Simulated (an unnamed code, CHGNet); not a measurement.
## How the lattice parameter a of 1T (CdI2-type) HfTe₂ moves with the method

No measured value is used here.

```
level (code)         value (Å)
-------------------  ---------
CHGNet 0.3.0             3.960
LDA (unnamed code)             3.837
PBE (unnamed code)             3.977
PBE-D3(BJ) (unnamed code)      3.888
rVV10 (unnamed code)           4.012
HSE06 (unnamed code)           3.998
PBE0 (unnamed code)            4.004
```

Density-functional levels without +SOC have no spin–orbit coupling. CHGNet 0.3.0: the cell has another shape than the first-principles one, perhaps another minimum in the same group. CHGNet 0.3.0: the cell moved over 20 % in volume from its start. CHGNet 0.3.0, LDA, PBE, PBE-D3(BJ), rVV10, HSE06, PBE0: the relaxation could not lower the start's symmetry, so the cell can be a saddle point above a distorted one. LDA: LDA has no dispersion term either, though it tends to give short spacings of layers, chains or molecules. PBE, HSE06, PBE0: the cell comes from a level without a dispersion term, which matters for the spacing of layers, chains or molecules. Cutoffs and k meshes differ between the levels. The unnamed code's density-functional and Hartree–Fock values are scalar-relativistic unless marked +SOC, with PAW data made under PBE.

Machine-learned potentials (CHGNet 0.3.0) are trained on DFT data: a solid inside that data is no test of them.

The unnamed code is a program for electronic structure.
